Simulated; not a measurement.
## What a proton shuttle does

CH₃NOS ([NH][C]([OH])[SH]) → CH₃NOS ([NH2][C]([O])[SH]) (links in brackets), a 1,3-hydrogen shift, has a barrier of 142.2 kJ/mol above its start structure and a step energy of -58.8 kJ/mol. One H₂O is now added to the ring of the saddle, taking the hydrogen and handing on one of its own. Gas-phase electronic energies, without zero-point energy, by CCSD(T) at an estimated basis limit (MP2 extrapolated from triple and quadruple zeta, plus CCSD(T) − MP2 in triple zeta); the program, def2-TZVPP and QZVPP, frozen cores, on PBE0-D4/def2-TZVP structures. Extrapolation: Hartree–Fock as exp(−7.88 √X), correlation as X^−2.97. Each barrier counts from its own start structure, which holds all the molecules, is reached by relaxing down from the saddle and may not be the deepest complex; no counterpoise correction.

Problem. What are the barrier and the step energy with the shuttle? (Judge from chemistry; the value comes from the calculation.)

Solution. By the calculation: Barrier 48.8 kJ/mol, 93.4 kJ/mol lower than without; step energy -50.1 kJ/mol, both from the start structure. Counted from all the molecules apart, the saddle lies at 0.4 kJ/mol with the shuttle and at 142.2 kJ/mol without; the shuttle binds to the reactant by 48.4 kJ/mol. At the saddle the angle at each passing proton is O–H···N 105° without the shuttle, against O–H···O 157° and O–H···N 149° with it. Bringing in the extra molecule costs entropy, which these electronic energies leave out.

T1 diagnostic: at most 0.017.

For scale, one of the runs: CCSD(T)/def2-TZVPP, 236 basis functions (an equivalent command: `dft run in.yaml --threads 4`). Time: 2.8 min of wall clock on 4 CPU threads; the host was shared. Peak host memory: 4.6 GiB.
